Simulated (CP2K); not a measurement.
**Si3H8 (trisilane) at HF/3-21G**

Aim: the energy change on altering one bond length of Si3H8 (trisilane) at HF/3-21G, from 2 runs. 

The results are computed with CP2K 2026.2.

3 further runs of the same task are left out: 2 that didn't finish, 1 set aside as unsound or not needed.

### 1 The structure to begin with

The species is Si3H8 (11 atoms), meant as a singlet with charge 0. SMILES: `[SiH3][SiH2][SiH3]`. Geometry: relaxed at PBE0-D4/def2-TZVP.

Bond lengths: Si1–Si2 2.338 Å, Si2–Si3 2.338 Å, Si1–H4 1.488 Å, Si1–H5 1.488 Å, Si1–H6 1.488 Å, Si2–H7 1.490 Å, Si2–H8 1.490 Å, Si3–H9 1.488 Å, Si3–H10 1.488 Å, Si3–H11 1.488 Å. Some angles: Si1–Si2–Si3 110.4°, Si1–Si2–H7 109.6°, Si1–Si2–H8 109.6°, Si3–Si2–H7 109.6°, Si3–Si2–H8 109.6°, Si2–Si1–H4 111.2°, Si2–Si1–H5 109.8°, Si2–Si1–H6 109.8°, Si2–Si3–H9 109.8°, Si2–Si3–H10 109.8°.

### 2 The energy at HF/3-21G

Input file molecule.xyz:

```xyz
11

Si    -1.292570     1.366730    -0.525270
Si    -0.462570    -0.807300    -0.296320
Si     1.631930    -0.774400     0.742750
H     -2.625850     1.367720    -1.185120
H     -0.354030     2.180440    -1.344070
H     -1.422540     2.000090     0.814640
H     -0.343400    -1.440160    -1.640160
H     -1.410380    -1.620800     0.516390
H      1.515950    -0.154940     2.090430
H      2.583820     0.031780    -0.068050
H      2.179610    -2.149160     0.894770
```

Input file calc.inp:

```
&force_eval
 method QUICKSTEP
 &dft
  basis_set_file_name ./3_21g.basis
  potential_file_name POTENTIAL
  &qs
   method GAPW
   eps_default 1.0E-10
  &end
  &mgrid
   cutoff 280
   rel_cutoff 50
   ngrids 4
  &end
  ! no periodic images
  &poisson
   periodic NONE
   poisson_solver MULTIPOLE
  &end
  ! SCF settings
  &scf
   scf_guess ATOMIC
   eps_scf 1.0E-07
   max_scf 150
   added_mos 10
   &diagonalization
    algorithm STANDARD
   &end
   &mixing
    method DIRECT_P_MIXING
    alpha 0.4
   &end
  &end
  &xc
   &xc_functional NONE
   &end
   &hf
    fraction 1
    &screening
     eps_schwarz 1.0E-10
    &end
    &memory
     max_memory 1050
    &end
   &end
  &end
  &print
   &moments
    periodic F
    reference COM
    max_moment 1
   &end
   &mo ON
    energies T
    occupation_numbers T
    ndigits 6
    &each
     qs_scf 0
    &end
    add_last NUMERIC
   &end
   &lowdin ON
   &end
   &hirshfeld OFF
   &end
  &end
 &end
 ! atoms, cell and kinds
 &subsys
  ! box in angstrom
  &cell
   abc 12.2 11.3 10.7
   periodic NONE
  &end
  &topology
   coord_file_name molecule.xyz
   coord_file_format XYZ
   &center_coordinates
   &end
  &end
  &kind Si
   basis_set 3-21G
   potential ALL
   lebedev_grid 194
   radial_grid 100
  &end
  &kind H
   basis_set 3-21G
   potential ALL
   lebedev_grid 194
   radial_grid 100
  &end
 &end
&end
&global
 project_name calc
 run_type ENERGY
 print_level MEDIUM
&end
```

Run with:

```bash
OMP_NUM_THREADS=1 cp2k.psmp -i calc.inp -o calc.out
```

Output:

```text
CP2K| version string:                                       CP2K version 2026.2
[...]
 GLOBAL| Method name                                                        CP2K
[...]
 GLOBAL| Run type                                                         ENERGY
[...]
 DFT| Spin restricted Kohn-Sham (RKS) calculation                            RKS
 DFT| Multiplicity                                                             1
[...]
 DFT| Charge                                                                   0
[...]
 QS| Method:                                                                GAPW
[...]
 QS| Density cutoff [a.u.]:                                                140.0
[...]
 QS| Relative density cutoff [a.u.]:                                        25.0
[...]
                             - Atoms:                                         11
[...]
                             - Spherical basis functions:                     55
[...]
 Number of electrons:                                                         50
[...]
     1 P_Mix/Diag. 0.40E+00    0.7     0.32957852      -866.9534920560 -8.67E+02
[...]
    13 DIIS/Diag.  0.48E-07    0.3     0.00000006      -866.8003085305 -9.09E-13
  *** SCF run converged in    13 steps ***
[...]
  Overlap energy of the core charge distribution:               0.00000023569416
  Self energy of the core charge distribution:               -388.26501340513778
  Core Hamiltonian energy:                                   -477.19002326652952
  Hartree energy:                                             104.58441353648165
  Exchange-correlation energy:                                  0.00000000000000
  Hartree-Fock Exchange energy:                               -63.75600526585213
[...]
                     Mulliken Population Analysis
 #  Atom  Element  Kind  Atomic population                           Net charge
       1     Si       1         13.465925                              0.534075
       2     Si       1         13.850494                              0.149506
       3     Si       1         13.465778                              0.534222
       4     H        2          1.157231                             -0.157231
       5     H        2          1.159103                             -0.159103
       6     H        2          1.159042                             -0.159042
       7     H        2          1.133627                             -0.133627
       8     H        2          1.133686                             -0.133686
       9     H        2          1.158859                             -0.158859
      10     H        2          1.159106                             -0.159106
      11     H        2          1.157149                             -0.157149
 # Total charge                             50.000000                 -0.000000
[...]
  Dipole moment [Debye]
    X= -0.1447684E-01 Y= -0.2974076E-01 Z= -0.7280675E-02  Total=      0.0338689
 ENERGY| Total FORCE_EVAL ( QS ) energy [hartree]           -866.800308530479697
[...]
```

Wall time 5.1 s (1 thread of Arm Neoverse V2, shared host); peak memory 0.68 GiB.

### 3 The distorted shape

Input file molecule.xyz:

```xyz
11

Si    -1.417083     1.692868    -0.559616
Si    -0.462570    -0.807300    -0.296320
Si     1.631930    -0.774400     0.742750
H     -2.750363     1.693858    -1.219466
H     -0.478543     2.506578    -1.378416
H     -1.547053     2.326228     0.780294
H     -0.343400    -1.440160    -1.640160
H     -1.410380    -1.620800     0.516390
H      1.515950    -0.154940     2.090430
H      2.583820     0.031780    -0.068050
H      2.179610    -2.149160     0.894770
```

Input file qs.inp:

```
&GLOBAL
  PROJECT qs
  RUN_TYPE ENERGY
  PRINT_LEVEL MEDIUM
&END

&FORCE_EVAL
  METHOD QUICKSTEP
  &DFT
    BASIS_SET_FILE_NAME ./3_21g.basis
    POTENTIAL_FILE_NAME POTENTIAL
    &QS
      METHOD GAPW
      EPS_DEFAULT 1.0E-10
    &END
    &MGRID
      CUTOFF 280
      REL_CUTOFF 50
      NGRIDS 4
    &END
    &POISSON
      PERIODIC NONE
      POISSON_SOLVER MULTIPOLE
    &END
    &SCF
      SCF_GUESS ATOMIC
      EPS_SCF 1.0E-07
      MAX_SCF 80
      ADDED_MOS 3
      &DIAGONALIZATION
        ALGORITHM STANDARD
      &END
      &MIXING
        METHOD DIRECT_P_MIXING
        ALPHA 0.4
      &END
    &END
    &XC
      &XC_FUNCTIONAL NONE
      &END
      &HF
        FRACTION 1
        &SCREENING
          EPS_SCHWARZ 1.0E-10
        &END
        &MEMORY
          MAX_MEMORY 1050
        &END
      &END
    &END
    &PRINT
      &MOMENTS
        PERIODIC F
        REFERENCE COM
        MAX_MOMENT 1
      &END
      &MO ON
        ENERGIES T
        OCCUPATION_NUMBERS T
        NDIGITS 6
        &EACH
          QS_SCF 0
        &END
        ADD_LAST NUMERIC
      &END
      &LOWDIN ON
      &END
      &HIRSHFELD OFF
      &END
    &END
  &END
  &SUBSYS
    &CELL
      ABC 12.3 11.7 10.7
      PERIODIC NONE
    &END
    &TOPOLOGY
      COORD_FILE_NAME molecule.xyz
      COORD_FILE_FORMAT XYZ
      &CENTER_COORDINATES
      &END
    &END
    &KIND Si
      BASIS_SET 3-21G
      POTENTIAL ALL
      LEBEDEV_GRID 194
      RADIAL_GRID 100
    &END
    &KIND H
      BASIS_SET 3-21G
      POTENTIAL ALL
      LEBEDEV_GRID 194
      RADIAL_GRID 100
    &END
  &END
&END
```

Run with:

```bash
OMP_NUM_THREADS=1 cp2k.psmp -i qs.inp > qs.out 2>&1
```

Output, shortened:

```text
CP2K| version string:                                       CP2K version 2026.2
[...]
 GLOBAL| Method name                                                        CP2K
[...]
 GLOBAL| Run type                                                         ENERGY
[...]
 DFT| Spin restricted Kohn-Sham (RKS) calculation                            RKS
 DFT| Multiplicity                                                             1
[...]
 DFT| Charge                                                                   0
[...]
 QS| Method:                                                                GAPW
[...]
 QS| Density cutoff [a.u.]:                                                140.0
[...]
 QS| Relative density cutoff [a.u.]:                                        25.0
[...]
                             - Atoms:                                         11
[...]
                             - Spherical basis functions:                     55
[...]
 Number of electrons:                                                         50
[...]
     1 P_Mix/Diag. 0.40E+00    0.7     0.36356474      -866.7543978656 -8.67E+02
[...]
    14 DIIS/Diag.  0.10E-07    0.3     0.00000001      -866.7889374502 -3.41E-13
  *** SCF run converged in    14 steps ***
[...]
  Overlap energy of the core charge distribution:               0.00000023563933
  Self energy of the core charge distribution:               -388.26501340513778
  Core Hamiltonian energy:                                   -477.32934323127381
  Hartree energy:                                             104.76740849695352
  Exchange-correlation energy:                                  0.00000000000000
  Hartree-Fock Exchange energy:                               -63.68747726359242
[...]
                     Mulliken Population Analysis
 #  Atom  Element  Kind  Atomic population                           Net charge
       1     Si       1         13.467474                              0.532526
       2     Si       1         13.814537                              0.185463
       3     Si       1         13.477418                              0.522582
       4     H        2          1.161417                             -0.161417
[...]
  Dipole moment [Debye]
    X=  0.1383658E-02 Y=  0.1318778E-01 Z=  0.5316345E-02  Total=      0.0142862
 ENERGY| Total FORCE_EVAL ( QS ) energy [hartree]           -866.788937450175581
[...]
```

Run time: 5.4 s. Hardware: 1 thread of Arm Neoverse V2, shared host; peak memory 0.68 GiB.

### 4 What came out

At HF/3-21G:

| quantity | value |
| --- | --- |
| first shape: total energy | -866.80031 Eh |
| first shape: dipole moment | 0.03 D |
| first shape: HOMO energy | -10.53 eV |
| first shape: LUMO energy | 3.28 eV |
| first shape: HOMO–LUMO gap | 13.82 eV |
| distorted shape: total energy | -866.78894 Eh |
| distorted shape: dipole moment | 0.01 D |
| distorted shape: HOMO energy | -9.90 eV |
| distorted shape: LUMO energy | 2.36 eV |
| distorted shape: HOMO–LUMO gap | 12.26 eV |
| energy change with the Si1–Si2 bond stretched from 2.338 to 2.689 Å | 0.309 eV |

**Reading.** With the Si1–Si2 bond stretched from 2.338 to 2.689 Å the energy rises by 0.31 eV (7.1 kcal/mol). The first shape isn't relaxed at this level, so the change isn't measured from a minimum.
